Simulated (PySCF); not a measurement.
# One shape, several levels: triplet C3H5N

Aim: a comparison of 6 runs (U-r2SCAN/cc-pVDZ, UB3LYP/cc-pVDZ, UBHLYP/cc-pVDZ, UM06-2X/cc-pVDZ, UPBE/cc-pVDZ, UPBE0/cc-pVDZ) of triplet C3H5N. The job is set up through a Python script.

Program for the calculation: PySCF 2.14.0.

2 further runs of the same task are left out: 2 that didn't finish.

### 1 The structure to begin with

The species is C3H5N (9 atoms), meant as a triplet with charge 0. SMILES of the parent species: `[C-]#[N+]CC`. The coordinates come from a PBE0-D4/def2-TZVP relaxation. That shape belongs to the parent species and isn't relaxed for this state.

Bond lengths: C1–N2 1.165 Å, N2–C3 1.417 Å, C3–C4 1.518 Å, C3–H5 1.093 Å, C3–H6 1.093 Å, C4–H7 1.091 Å, C4–H8 1.091 Å, C4–H9 1.091 Å. Some angles: C1–N2–C3 178.6°, N2–C3–C4 111.8°, N2–C3–H5 108.0°, N2–C3–H6 108.0°, C4–C3–H5 110.8°, C4–C3–H6 110.8°, C3–C4–H7 110.8°, C3–C4–H8 110.8°, C3–C4–H9 109.7°, H5–C3–H6 107.3°.

### 2 The energy at U-r2SCAN/cc-pVDZ (run 1)

Contents of geometry.xyz:

```xyz
9

C      1.232650     0.046730    -2.266050
N      0.858980     0.253530    -1.182610
C      0.382160     0.480090     0.131970
C     -0.724640    -0.489270     0.504440
H      1.227830     0.386240     0.818170
H      0.029280     1.513070     0.189220
H     -0.368360    -1.519080     0.457970
H     -1.572560    -0.386940    -0.173920
H     -1.065320    -0.284360     1.520790
```

Contents of job.py:

```python
from pyscf import gto, dft

system = gto.M(
    atom='geometry.xyz',
    verbose=3,
    spin=2,
    max_memory=1860,
    charge=0,
    basis='cc-pvdz',
)

myscf = dft.UKS(system)
myscf.xc = 'r2scan'
myscf.conv_tol = 1e-10
myscf.grids.level = 5
myscf.kernel()
if not myscf.converged:
    myscf = myscf.newton().run(myscf.mo_coeff, myscf.mo_occ)

e_final = myscf.e_tot
print('E = %.10f Eh' % e_final)
```

The run is started by

```console
$ OMP_NUM_THREADS=1 python job.py
```

Log:

```text
WARN: HOMO -0.0464974778757719 >= LUMO -0.339943192448289

WARN: HOMO -0.014924099083967 >= LUMO -0.20526844639115

WARN: HOMO -0.0448935279685605 >= LUMO -0.181514916584828

WARN: HOMO -0.0507482410549471 >= LUMO -0.190640341604522

WARN: HOMO -0.0519758848713705 >= LUMO -0.183342502693383

WARN: HOMO -0.04977575685403 >= LUMO -0.178141331122439

WARN: HOMO -0.0509655097315571 >= LUMO -0.178745657146342

WARN: HOMO -0.0508101066213453 >= LUMO -0.177891894443952

WARN: HOMO -0.0506036793981388 >= LUMO -0.177423325993256

WARN: HOMO -0.0506666829538052 >= LUMO -0.17745253118319

WARN: HOMO -0.0506600539461091 >= LUMO -0.177444325269761

WARN: HOMO -0.0506619837033013 >= LUMO -0.17744468602512

WARN: HOMO -0.0506607311995757 >= LUMO -0.177443022339538

WARN: HOMO -0.0506608196537401 >= LUMO -0.177442264891232

WARN: HOMO -0.0506608617395528 >= LUMO -0.177442378829125

WARN: HOMO -0.050660969368904 >= LUMO -0.17744238209901

WARN: HOMO -0.0506606207578257 >= LUMO -0.177441953601511

WARN: HOMO -0.0506611341019774 >= LUMO -0.177442643089564

WARN: HOMO -0.0506608875934034 >= LUMO -0.177442337117774

WARN: HOMO -0.0506608310390244 >= LUMO -0.177442228362845

WARN: HOMO -0.0506609121085062 >= LUMO -0.177442345966007

converged SCF energy = -171.720380086263  <S^2> = 2.0282076  2S+1 = 3.0187465
E = -171.7203800863 Eh
```

It took 1.7 min on 1 thread of Arm Neoverse V2, shared host; peak memory 0.49 GiB.

### 3 A single-point energy at UB3LYP/cc-pVDZ (run 2)

Contents of job.py:

```python
from pyscf import gto, dft

mol = gto.M(
    atom='''
C      2.329371     0.088307    -4.282214
N      1.623237     0.479102    -2.234809
C      0.722178     0.907239     0.249387
C     -1.369371    -0.924586     0.953253
H      2.320262     0.729888     1.546117
H      0.055331     2.859288     0.357574
H     -0.696100    -2.870645     0.865438
H     -2.971708    -0.731211    -0.328661
H     -2.013163    -0.537363     2.873877
''',
    max_memory=1860,
    charge=0,
    unit='bohr',
    basis='cc-pvdz',
    spin=2,
    verbose=4,
)

calc0 = dft.UKS(mol, xc='b3lyp')
calc0.conv_tol = 1e-10
calc0.grids.level = 5
calc0.kernel()
if not calc0.converged:
    calc0 = calc0.newton().run(calc0.mo_coeff, calc0.mo_occ)

energy = calc0.e_tot
print('Final energy', energy)
```

The run is started by

```console
$ OMP_NUM_THREADS=1 python job.py
```

Log:

```text
PySCF version 2.14.0

[... 64 lines left out ...]
[... the frontier-level lines of each cycle are left out ...]
[... 11 lines left out ...]
[... 11 lines left out ...]
[... 11 lines left out ...]
[... 11 lines left out ...]
[... 11 lines left out ...]
[... 11 lines left out ...]
[... 1 line left out ...]
cycle= 14 E= -171.818242615471  delta_E= -1.27e-09  |g|= 7.67e-06  |ddm|= 0.000117


cycle= 15 E= -171.818242615637  delta_E= -1.66e-10  |g|= 2.75e-06  |ddm|= 5.11e-05


cycle= 16 E= -171.818242615647  delta_E= -9.61e-12  |g|= 2.08e-06  |ddm|= 1.18e-05


Extra cycle  E= -171.818242615646  delta_E= 9.66e-13  |g|= 3.39e-06  |ddm|= 7.92e-06
converged SCF energy = -171.818242615646  <S^2> = 2.0126735  2S+1 = 3.0084371
Final energy -171.8182426156456
```

It took 38 s on 1 thread of Arm Neoverse V2, shared host; peak memory 0.42 GiB.

### 4 A single-point energy at UBHLYP/cc-pVDZ (run 3)

Contents of calc.py:

```python
from pyscf import gto, dft

mol = gto.M(
    atom='''
C      2.329371     0.088307    -4.282214
N      1.623237     0.479102    -2.234809
C      0.722178     0.907239     0.249387
C     -1.369371    -0.924586     0.953253
H      2.320262     0.729888     1.546117
H      0.055331     2.859288     0.357574
H     -0.696100    -2.870645     0.865438
H     -2.971708    -0.731211    -0.328661
H     -2.013163    -0.537363     2.873877
''',
    unit='bohr',
    basis='cc-pvdz',
    max_memory=1860,
    spin=2,
    verbose=3,
    charge=0,
)

mf = dft.UKS(mol, xc='bhandhlyp')
mf.grids.level = 5
mf.conv_tol = 1e-10
mf.kernel()
if not mf.converged:
    mf = mf.newton().run(mf.mo_coeff, mf.mo_occ)

energy = mf.e_tot
print(f'total energy: {energy:.8f} hartree')
```

The run is started by

```console
$ OMP_NUM_THREADS=1 python calc.py
```

Log:

```text
WARN: HOMO 0.00274826702407349 >= LUMO -0.349617099913485

WARN: HOMO -0.126221108891455 >= LUMO -0.187619752792338

WARN: HOMO -0.129742496314984 >= LUMO -0.139424405248079

WARN: HOMO -0.128825255329449 >= LUMO -0.1286924077994

converged SCF energy = -171.713056574632  <S^2> = 2.0188317  2S+1 = 3.0125283
total energy: -171.71305657 hartree
```

Wall time 39 s (1 thread of Arm Neoverse V2, shared host); peak memory 0.42 GiB.

Runs 4 to 5 aren't shown in full; the table further down has their settings and results.

### 5 The energy at UPBE0/cc-pVDZ (run 6)

Contents of job.py:

```python
from pyscf import gto, dft

molecule = gto.M(
    atom='''
C    1.232650   0.046730  -2.266050
N    0.858980   0.253530  -1.182610
C    0.382160   0.480090   0.131970
C   -0.724640  -0.489270   0.504440
H    1.227830   0.386240   0.818170
H    0.029280   1.513070   0.189220
H   -0.368360  -1.519080   0.457970
H   -1.572560  -0.386940  -0.173920
H   -1.065320  -0.284360   1.520790
''',
    spin=2,
    verbose=4,
    basis='cc-pvdz',
    max_memory=1860,
)

calc0 = dft.UKS(molecule, xc='pbe0')
calc0.grids.level = 5
calc0.conv_tol = 1e-10
calc0.kernel()
if not calc0.converged:
    calc0 = calc0.newton().run(calc0.mo_coeff, calc0.mo_occ)

energy = calc0.e_tot
print('E(%s) = %.9f' % ('PBE0', energy))
```

The run is started by

```console
$ OMP_NUM_THREADS=1 python job.py
```

Log:

```text
PySCF version 2.14.0

[... 63 lines left out ...]
[... the frontier-level lines of each cycle are left out ...]
[... 11 lines left out ...]
[... 11 lines left out ...]
[... 11 lines left out ...]
[... 11 lines left out ...]
[... 11 lines left out ...]
[... 11 lines left out ...]
[... 1 line left out ...]
cycle= 14 E= -171.613664966325  delta_E= -1.26e-09  |g|= 7.94e-06  |ddm|= 9.97e-05


cycle= 15 E= -171.613664966531  delta_E= -2.06e-10  |g|= 2.39e-06  |ddm|= 4.69e-05


cycle= 16 E= -171.613664966545  delta_E= -1.42e-11  |g|= 1.46e-06  |ddm|= 1.24e-05


Extra cycle  E= -171.613664966545  delta_E= 2.27e-13  |g|= 1.59e-06  |ddm|= 3.95e-06
converged SCF energy = -171.613664966545  <S^2> = 2.0203107  2S+1 = 3.0135101
E(PBE0) = -171.613664967
```

Run time: 36 s. Hardware: 1 thread of Arm Neoverse V2, shared host; peak memory 0.42 GiB.

### 6 Overview of the runs

```tsv
run	level	energy (Eh)	dipole moment (D)	HOMO energy (eV)	⟨S²⟩	wall time
1	U-r2SCAN/cc-pVDZ	-171.720380	1.25	-1.38	2.028	1.7 min
2	UB3LYP/cc-pVDZ	-171.818243	1.27	-2.14	2.013	38 s
3	UBHLYP/cc-pVDZ	-171.713057	1.32	-3.66	2.019	39 s
4	UM06-2X/cc-pVDZ	-171.740755	1.41	-3.48	2.016	79 s
5	UPBE/cc-pVDZ	-171.591492	1.19	-1.11	2.014	32 s
6	UPBE0/cc-pVDZ	-171.613665	1.30	-2.43	2.020	36 s
```

### 7 What came out

```
                                 quantity          value
                      run 6: total energy  -171.61366 Eh
                     run 6: dipole moment         1.30 D
run 6: HOMO energy (highest over α and β)       -2.43 eV
                              run 6: ⟨S²⟩          2.020
```

What this shows: The dipole moment (its size) runs from 1.19 D (UPBE/cc-pVDZ) to 1.41 D (UM06-2X/cc-pVDZ). Totals of different functionals can't be ranked against each other. All runs together took 5.4 min, the longest 1.7 min.
